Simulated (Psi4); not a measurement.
**SiO2 (silicon dioxide molecule) at SCAN/6-311+G(d,p) (sweep point 7)**

Aim: the vertical singlet–triplet gap of SiO2 (silicon dioxide molecule) at SCAN/6-311+G** (sweep point 7), from 2 runs. 

The calculation is run with Psi4 1.11.

## Step 1: The system as given

SiO2: 3 atoms, total charge 0, spin state singlet. As SMILES, `O=[Si]=O`. Geometry: relaxed at PBE0-D4/def2-TZVP.

Bond lengths: O1–Si2 1.506 Å, Si2–O3 1.506 Å. Angles: O1–Si2–O3 180.0°.

## Step 2: A single-point energy at SCAN/6-311+G(d,p) (sweep point 7)

Contents of calc.dat:

```
memory 1600 MB

molecule molecule1 {
  0 1
  O      0.697730     1.229600     0.518760
  Si    -0.000010     0.000000     0.000000
  O     -0.697730    -1.229610    -0.518760
  symmetry c1
}

set {
  basis 6-311+G**
  puream true
  scf_type pk
  dft_radial_points 99
  dft_spherical_points 590
}

energy('scan')
```

The run is started by

```sh
$ psi4 -n 1 calc.dat calc.out
```

calc.out:

```text
Psi4 1.11 release

   => Loading Basis Set <=

    Name: 6-311+G**
    Role: ORBITAL
    Keyword: BASIS

         ---------------------------------------------------------
                                   SCF
                              RKS Reference
                        1 Threads,   1525 MiB Core
         ---------------------------------------------------------

  ==> Geometry <==

    Molecular point group: c1
    Full point group: C_inf_v

    Geometry (in Angstrom), charge = 0, multiplicity = 1:

       Center              X                  Y                   Z               Mass
    ------------   -----------------  -----------------  -----------------  -----------------
         O           -0.000005956041    -0.000000107806     1.505944328419    15.994914619570
         SI          -0.000005956041    -0.000000107806    -0.000000293803    27.976926534650
         O            0.000016373835     0.000000296371    -1.505943814524    15.994914619570

  Running in c1 symmetry.

  Rotational constants: A = ************  B =      0.23236  C =      0.23236 [cm^-1]
  Rotational constants: A = ************  B =   6966.06610  C =   6966.06610 [MHz]
  Nuclear repulsion =   89.956438948079580

  Charge       = 0
  Multiplicity = 1
  Electrons    = 30
  Nalpha       = 15
  Nbeta        = 15

  ==> Algorithm <==

  SCF Algorithm Type is PK.
  DIIS enabled.
  MOM disabled.
  Fractional occupation disabled.
  Guess Type is SAD.
  Energy threshold   = 1.00e-06
  Density threshold  = 1.00e-06
  Integral threshold = 1.00e-12

  ==> Primary Basis <==

  Basis Set: 6-311+G**
    Blend: 6-311+G**
    Number of shells: 34
    Number of basis functions: 74
    Number of Cartesian functions: 77
    Spherical Harmonics?: true
    Max angular momentum: 2

  ==> DFT Potential <==

   => LibXC <=

    Version 7.1.2

   => Composite Functional: SCAN <=

    Deriv               =              1
    GGA                 =           TRUE
    Meta                =           TRUE

    Exchange Hybrid     =          FALSE
    MP2 Hybrid          =          FALSE

   => Exchange Functionals <=

    1.0000   XC_MGGA_X_SCAN

   => Correlation Functionals <=

    1.0000   XC_MGGA_C_SCAN

   => LibXC Density Thresholds  <==

    XC_MGGA_C_SCAN:  1.00E-15
    XC_MGGA_X_SCAN:  1.00E-15

   => Molecular Quadrature <=

    Radial Scheme          =       TREUTLER
    Pruning Scheme         =           NONE
    Nuclear Scheme         =       TREUTLER

    Blocking Scheme        =         OCTREE
    BS radius alpha        =              1
    Pruning alpha          =              1
    Radial Points          =             99
    Spherical Points       =            590
    Total Points           =         170930
    Total Blocks           =           1350
    Max Points             =            256
    Max Functions          =             72
    Weights Tolerance      =       1.00E-15

  ==> Integral Setup <==

  Using in-core PK algorithm.
   Calculation information:
      Number of atoms:                   3
      Number of AO shells:              34
      Number of primitives:             63
      Number of atomic orbitals:        77
      Number of basis functions:        74

      Integral cutoff                 1.00e-12
      Number of threads:                 1

  Performing in-core PK
  Using 7703400 doubles for integral storage.
  We computed 161087 shell quartets total.
  Whereas there are 177310 unique shell quartets.

  ==> DiskJK: Disk-Based J/K Matrices <==

    J tasked:                  Yes
    K tasked:                   No
    wK tasked:                  No
    Memory [MiB]:              426
    Schwarz Cutoff:          1E-12

  Cached 100.0% of DFT collocation blocks in 0.702 [GiB].

  Minimum eigenvalue in the overlap matrix is 3.5725962719E-04.
  Reciprocal condition number of the overlap matrix is 6.5757251273E-05.
    Using symmetric orthogonalization.

  ==> Pre-Iterations <==

  SCF Guess: Superposition of Atomic Densities via on-the-fly atomic UHF (no occupation information).

   -------------------------
    Irrep   Nso     Nmo
   -------------------------
     A         74      74
   -------------------------
    Total      74      74
   -------------------------

  ==> Iterations <==

                        Total Energy        Delta E     RMS |[F,P]|

   @RKS iter SAD:  -439.38424497437808   -4.39384e+02   0.00000e+00
   @RKS iter   1:  -439.39885859149251   -1.46136e-02   1.65027e-02 DIIS/ADIIS
   @RKS iter   2:  -436.61144988595834    2.78741e+00   3.45114e-02 DIIS/ADIIS
   @RKS iter   3:  -439.94732591107629   -3.33588e+00   2.58046e-03 DIIS/ADIIS
   @RKS iter   4:  -439.95557069289521   -8.24478e-03   1.02497e-03 DIIS/ADIIS
   @RKS iter   5:  -439.95744677029370   -1.87608e-03   3.92018e-04 DIIS/ADIIS
   @RKS iter   6:  -439.95777089714227   -3.24127e-04   8.54080e-05 DIIS
   @RKS iter   7:  -439.95778562908703   -1.47319e-05   1.20575e-05 DIIS
   @RKS iter   8:  -439.95778572351429   -9.44273e-08   9.58827e-06 DIIS
   @RKS iter   9:  -439.95778593311724   -2.09603e-07   7.31825e-07 DIIS
  Energy and wave function converged.

  ==> Post-Iterations <==

   Electrons on quadrature grid:
      Ntotal   =   30.0000000894 ; deviation = 8.940e-08

    Orbital Energies [Eh]
    ---------------------

    Doubly Occupied:

       1A    -65.915149     2A    -18.978458     3A    -18.978441
       4A     -5.290805     5A     -3.636005     6A     -3.636005
       7A     -3.628220     8A     -0.975912     9A     -0.952076
      10A     -0.443837    11A     -0.375042    12A     -0.364192
      13A     -0.364192    14A     -0.326141    15A     -0.326141

    Virtual:

      16A     -0.162269    17A     -0.055904    18A     -0.055904
      19A      0.048755    20A      0.056100    21A      0.056343
      22A      0.056343    23A      0.179938    24A      0.191988
      25A      0.201543    26A      0.201543    27A      0.272182
      28A      0.272182    29A      0.272719    30A      0.297635
      31A      0.297635    32A      0.313426    33A      0.446143
      34A      0.514768    35A      0.514904    36A      0.547945
      37A      0.631167    38A      0.633989    39A      0.633989
      40A      0.953578    41A      1.068895    42A      1.068895
      43A      1.087105    44A      1.115043    45A      1.115043
      46A      1.196290    47A      1.196290    48A      1.330330
      49A      1.342369    50A      1.421705    51A      1.808482
      52A      2.797029    53A      2.797033    54A      2.815662
      55A      2.815665    56A      2.822841    57A      2.822841
      58A      3.094305    59A      3.094305    60A      3.454487
      61A      3.578469    62A      4.974056    63A      4.974056
      64A      5.052471    65A      5.052471    66A      5.135566
      67A      5.158991    68A      6.129698    69A     11.232571
      70A     11.232571    71A     11.790962    72A     49.837829
      73A     49.974755    74A    141.325301

    Final Occupation by Irrep:
              A
    DOCC [    15 ]
    NA   [    15 ]
    NB   [    15 ]

  @RKS Final Energy:  -439.95778593311724

   => Energetics <=

    Nuclear Repulsion Energy =             89.9564389480795796
    One-Electron Energy =                -787.0608647639536457
    Two-Electron Energy =                 295.2418485293836170
    DFT Exchange-Correlation Energy =     -38.0952086466268298
    Empirical Dispersion Energy =           0.0000000000000000
    VV10 Nonlocal Energy =                  0.0000000000000000
    Total Energy =                       -439.9577859331172363

Computation Completed

Properties will be evaluated at   0.000000,   0.000000,   0.000000 [a0]

Properties computed using the SCF density matrix

 Multipole Moments:

 ------------------------------------------------------------------------------------
     Multipole            Electronic (a.u.)      Nuclear  (a.u.)        Total (a.u.)
 ------------------------------------------------------------------------------------

 L = 1.  Multiply by 2.5417464519 to convert [e a0] to [Debye]
 Dipole X            :         -0.0000239           -0.0000001           -0.0000240
 Dipole Y            :         -0.0000004           -0.0000000           -0.0000004
 Dipole Z            :         -0.0000008           -0.0000000           -0.0000008
 Magnitude           :                                                    0.0000240

 ------------------------------------------------------------------------------------

	total time  =          6 seconds =       0.10 minutes

    Psi4 run time: 0:00:05.62
```

Run time: 7.2 s. Hardware: 1 thread of Intel Xeon 6975P-C (Granite Rapids), shared host; peak memory 0.98 GiB.

## Step 3: The triplet

Contents of calc.dat:

```
memory 1600 MB

molecule {
  0 3
  O      0.697730     1.229600     0.518760
  Si    -0.000010     0.000000     0.000000
  O     -0.697730    -1.229610    -0.518760
  units angstrom
  symmetry c1
}

set reference uks
set puream true
set scf_type pk
set dft_radial_points 99
set dft_spherical_points 590
set maxiter 100

e_tot = energy('scan/6-311+G**')
print_variables()
```

The run is started by

```sh
$ psi4 calc.dat calc.out -n 1
```

calc.out:

```text
Psi4 1.11 release

   => Loading Basis Set <=

    Name: 6-311+G**
    Role: ORBITAL
    Keyword: BASIS

         ---------------------------------------------------------
                                   SCF
                              UKS Reference
                        1 Threads,   1525 MiB Core
         ---------------------------------------------------------

  ==> Geometry <==

    Molecular point group: c1
    Full point group: C_inf_v

    Geometry (in Angstrom), charge = 0, multiplicity = 3:

       Center              X                  Y                   Z               Mass
    ------------   -----------------  -----------------  -----------------  -----------------
         O           -0.000005956041    -0.000000107806     1.505944328419    15.994914619570
         SI          -0.000005956041    -0.000000107806    -0.000000293803    27.976926534650
         O            0.000016373835     0.000000296371    -1.505943814524    15.994914619570

  Running in c1 symmetry.

  Rotational constants: A = ************  B =      0.23236  C =      0.23236 [cm^-1]
  Rotational constants: A = ************  B =   6966.06610  C =   6966.06610 [MHz]
  Nuclear repulsion =   89.956438948079580

  Charge       = 0
  Multiplicity = 3
  Electrons    = 30
  Nalpha       = 16
  Nbeta        = 14

  ==> Algorithm <==

  SCF Algorithm Type is PK.
  DIIS enabled.
  MOM disabled.
  Fractional occupation disabled.
  Guess Type is SAD.
  Energy threshold   = 1.00e-06
  Density threshold  = 1.00e-06
  Integral threshold = 1.00e-12

  ==> Primary Basis <==

  Basis Set: 6-311+G**
    Blend: 6-311+G**
    Number of shells: 34
    Number of basis functions: 74
    Number of Cartesian functions: 77
    Spherical Harmonics?: true
    Max angular momentum: 2

  ==> DFT Potential <==

   => LibXC <=

    Version 7.1.2

   => Composite Functional: SCAN <=

    Deriv               =              1
    GGA                 =           TRUE
    Meta                =           TRUE

    Exchange Hybrid     =          FALSE
    MP2 Hybrid          =          FALSE

   => Exchange Functionals <=

    1.0000   XC_MGGA_X_SCAN

   => Correlation Functionals <=

    1.0000   XC_MGGA_C_SCAN

   => LibXC Density Thresholds  <==

    XC_MGGA_C_SCAN:  1.00E-15
    XC_MGGA_X_SCAN:  1.00E-15

   => Molecular Quadrature <=

    Radial Scheme          =       TREUTLER
    Pruning Scheme         =           NONE
    Nuclear Scheme         =       TREUTLER

    Blocking Scheme        =         OCTREE
    BS radius alpha        =              1
    Pruning alpha          =              1
    Radial Points          =             99
    Spherical Points       =            590
    Total Points           =         170930
    Total Blocks           =           1350
    Max Points             =            256
    Max Functions          =             72
    Weights Tolerance      =       1.00E-15

  ==> Integral Setup <==

  Using in-core PK algorithm.
   Calculation information:
      Number of atoms:                   3
      Number of AO shells:              34
      Number of primitives:             63
      Number of atomic orbitals:        77
      Number of basis functions:        74

      Integral cutoff                 1.00e-12
      Number of threads:                 1

  Performing in-core PK
  Using 7703400 doubles for integral storage.
  We computed 161087 shell quartets total.
  Whereas there are 177310 unique shell quartets.

  ==> DiskJK: Disk-Based J/K Matrices <==

    J tasked:                  Yes
    K tasked:                   No
    wK tasked:                  No
    Memory [MiB]:              426
    Schwarz Cutoff:          1E-12

  Cached 100.0% of DFT collocation blocks in 0.702 [GiB].

  Minimum eigenvalue in the overlap matrix is 3.5725962719E-04.
  Reciprocal condition number of the overlap matrix is 6.5757251273E-05.
    Using symmetric orthogonalization.

  ==> Pre-Iterations <==

  SCF Guess: Superposition of Atomic Densities via on-the-fly atomic UHF (no occupation information).

   -------------------------
    Irrep   Nso     Nmo
   -------------------------
     A         74      74
   -------------------------
    Total      74      74
   -------------------------

  ==> Iterations <==

                        Total Energy        Delta E     RMS |[F,P]|

   @UKS iter SAD:  -439.38424497437808   -4.39384e+02   0.00000e+00
   @UKS iter   1:  -439.51792656479580   -1.33682e-01   1.22750e-02 DIIS/ADIIS
   @UKS iter   2:  -438.25548292782941    1.26244e+00   2.48727e-02 DIIS/ADIIS
   @UKS iter   3:  -439.81605699372767   -1.56057e+00   1.96585e-03 DIIS/ADIIS
   @UKS iter   4:  -439.82231706373437   -6.26007e-03   5.09076e-04 DIIS/ADIIS
   @UKS iter   5:  -439.82263143304976   -3.14369e-04   3.13791e-04 DIIS/ADIIS
   @UKS iter   6:  -439.82027778734323    2.35365e-03   9.75671e-04 DIIS/ADIIS
   @UKS iter   7:  -439.82291411920323   -2.63633e-03   3.79690e-05 DIIS
   @UKS iter   8:  -439.82292121714647   -7.09794e-06   6.25159e-06 DIIS
   @UKS iter   9:  -439.82292146922697   -2.52080e-07   1.27538e-06 DIIS
   @UKS iter  10:  -439.82292147716606   -7.93909e-09   5.51475e-07 DIIS
  Energy and wave function converged.

  ==> Post-Iterations <==

   Electrons on quadrature grid:
      Nalpha   =   16.0000000509 ; deviation = 5.087e-08
      Nbeta    =   14.0000000166 ; deviation = 1.663e-08
      Ntotal   =   30.0000000675 ; deviation = 6.750e-08

   @Spin Contamination Metric:   1.394257531E-02
   @S^2 Expected:                2.000000000E+00
   @S^2 Observed:                2.013942575E+00
   @S   Expected:                1.000000000E+00
   @S   Observed:                1.000000000E+00

    Orbital Energies [Eh]
    ---------------------

    Alpha Occupied:

       1A    -65.905493     2A    -19.025396     3A    -19.025375
       4A     -5.278964     5A     -3.623359     6A     -3.622738
       7A     -3.619442     8A     -1.026029     9A     -1.005333
      10A     -0.482274    11A     -0.429947    12A     -0.418041
      13A     -0.402636    14A     -0.396032    15A     -0.361552
      16A     -0.202027

    Alpha Virtual:

      17A     -0.101509    18A     -0.088503    19A      0.042627
      20A      0.058249    21A      0.070723    22A      0.073210
      23A      0.174214    24A      0.177793    25A      0.185224
      26A      0.192629    27A      0.263403    28A      0.273598
      29A      0.278165    30A      0.294200    31A      0.298634
      32A      0.312004    33A      0.448020    34A      0.498505
      35A      0.498773    36A      0.539799    37A      0.611687
      38A      0.616994    39A      0.628805    40A      0.922991
      41A      1.021855    42A      1.045454    43A      1.060644
      44A      1.065106    45A      1.092445    46A      1.212661
      47A      1.220504    48A      1.312772    49A      1.314683
      50A      1.385388    51A      1.775498    52A      2.720538
      53A      2.721300    54A      2.739025    55A      2.739722
      56A      2.741434    57A      2.775623    58A      3.013220
      59A      3.045912    60A      3.401717    61A      3.526006
      62A      4.889883    63A      4.925714    64A      4.968945
      65A      5.004406    66A      5.077153    67A      5.122182
      68A      6.109475    69A     11.244130    70A     11.245069
      71A     11.794745    72A     49.805542    73A     49.942475
      74A    141.334696

    Beta Occupied:

       1A    -65.905300     2A    -19.004763     3A    -19.004748
       4A     -5.277311     5A     -3.622132     6A     -3.620420
       7A     -3.617882     8A     -0.970227     9A     -0.947458
      10A     -0.450704    11A     -0.391233    12A     -0.375051
      13A     -0.347971    14A     -0.342038

    Beta Virtual:

      15A     -0.305419    16A     -0.138830    17A     -0.038246
      18A     -0.033325    19A      0.046050    20A      0.056452
      21A      0.057751    22A      0.058007    23A      0.177276
      24A      0.190454    25A      0.198502    26A      0.201266
      27A      0.267175    28A      0.270742    29A      0.272696
      30A      0.295832    31A      0.297834    32A      0.312131
      33A      0.444324    34A      0.544669    35A      0.545557
      36A      0.548476    37A      0.627321    38A      0.629642
      39A      0.636548    40A      0.939265    41A      1.051494
      42A      1.054111    43A      1.076103    44A      1.094448
      45A      1.101598    46A      1.194785    47A      1.210705
      48A      1.324734    49A      1.335152    50A      1.410046
      51A      1.795340    52A      2.749889    53A      2.768953
      54A      2.791328    55A      2.793167    56A      2.798720
      57A      2.810142    58A      3.066404    59A      3.070496
      60A      3.442785    61A      3.563486    62A      4.940680
      63A      4.942667    64A      5.018334    65A      5.018485
      66A      5.117566    67A      5.150581    68A      6.127434
      69A     11.242215    70A     11.246799    71A     11.799617
      72A     49.802446    73A     49.939040    74A    141.336623

    Final Occupation by Irrep:
              A
    DOCC [    14 ]
    SOCC [     2 ]
    NA   [    16 ]
    NB   [    14 ]

  @UKS Final Energy:  -439.82292147716606

   => Energetics <=

    Nuclear Repulsion Energy =             89.9564389480795796
    One-Electron Energy =                -786.4737380638464401
    Two-Electron Energy =                 294.7643822827672579
    DFT Exchange-Correlation Energy =     -38.0700046441665094
    Empirical Dispersion Energy =           0.0000000000000000
    VV10 Nonlocal Energy =                  0.0000000000000000
    Total Energy =                       -439.8229214771660622

  UHF NO Occupations:
  HONO-2 :   14  A 1.9951664
  HONO-1 :   15  A 1.0000000
  HONO-0 :   16  A 1.0000000
  LUNO+0 :   17  A 0.0048336
  LUNO+1 :   18  A 0.0009246
  LUNO+2 :   19  A 0.0005696
  LUNO+3 :   20  A 0.0003237

Computation Completed

Properties will be evaluated at   0.000000,   0.000000,   0.000000 [a0]

Properties computed using the SCF density matrix

 Multipole Moments:

 ------------------------------------------------------------------------------------
     Multipole            Electronic (a.u.)      Nuclear  (a.u.)        Total (a.u.)
 ------------------------------------------------------------------------------------

 L = 1.  Multiply by 2.5417464519 to convert [e a0] to [Debye]
 Dipole X            :          0.0000117           -0.0000001            0.0000116
 Dipole Y            :         -0.0000000           -0.0000000           -0.0000000
 Dipole Z            :         -0.0000320           -0.0000000           -0.0000320
 Magnitude           :                                                    0.0000340

 ------------------------------------------------------------------------------------

	total time  =          9 seconds =       0.15 minutes

  Variable Map:
  ----------------------------------------------------------------------------
  "CURRENT ENERGY"              =>    -439.822921477166
  "CURRENT REFERENCE ENERGY"    =>    -439.822921477166
  "DD SOLVATION ENERGY"         =>       0.000000000000
  "DFT FUNCTIONAL TOTAL ENERGY" =>    -439.822921477166
  "DFT TOTAL ENERGY"            =>    -439.822921477166
  "DFT VV10 ENERGY"             =>       0.000000000000
  "DFT XC ENERGY"               =>     -38.070004644167
  "GRID ELECTRONS ALPHA"        =>      16.000000050868
  "GRID ELECTRONS BETA"         =>      14.000000016629
  "GRID ELECTRONS TOTAL"        =>      30.000000067497
  "NUCLEAR REPULSION ENERGY"    =>      89.956438948080
  "ONE-ELECTRON ENERGY"         =>    -786.473738063846
  "PCM POLARIZATION ENERGY"     =>       0.000000000000
  "PE ENERGY"                   =>       0.000000000000
  "SCF ITERATION ENERGY"        =>    -439.822921477166
  "SCF ITERATIONS"              =>      10.000000000000
  "SCF TOTAL ENERGY"            =>    -439.822921477166
  "TWO-ELECTRON ENERGY"         =>     294.764382282767
  "XC GRID RADIAL POINTS"       =>      99.000000000000
  "XC GRID SPHERICAL POINTS"    =>     590.000000000000
  "XC GRID TOTAL POINTS"        =>  170930.000000000000

  Array Variable Map:
  ----------------------------------------------------------------------------
  "CURRENT DIPOLE"              =>       0.000011607737 ... -0.000031971521 1 by 3
  "SCF DIPOLE"                  =>       0.000011607737 ... -0.000031971521 1 by 3
  "SCF TOTAL ENERGIES"          =>    -439.384244974378 ... -439.822921477166 1 by 11

    Psi4 run time: 0:00:08.92
```

Run time: 10 s. Hardware: 1 thread of Intel Xeon 6975P-C (Granite Rapids), shared host; peak memory 0.99 GiB.

## Step 4: Summary of results

At SCAN/6-311+G** (sweep point 7):

| quantity | value |
| --- | --- |
| singlet: total energy | -439.95779 Eh |
| singlet: dipole moment | 0.00 D |
| singlet: HOMO energy | -8.87 eV |
| singlet: LUMO energy | -4.42 eV |
| singlet: HOMO–LUMO gap | 4.46 eV |
| triplet: total energy | -439.82292 Eh |
| triplet: dipole moment | 0.00 D |
| triplet: HOMO energy (highest over α and β) | -5.50 eV |
| triplet: ⟨S²⟩ | 2.014 |
| vertical energy of the triplet above the singlet | 3.670 eV |

**Reading.** At this shape the triplet lies 3.67 eV (354 kJ/mol) above the singlet.
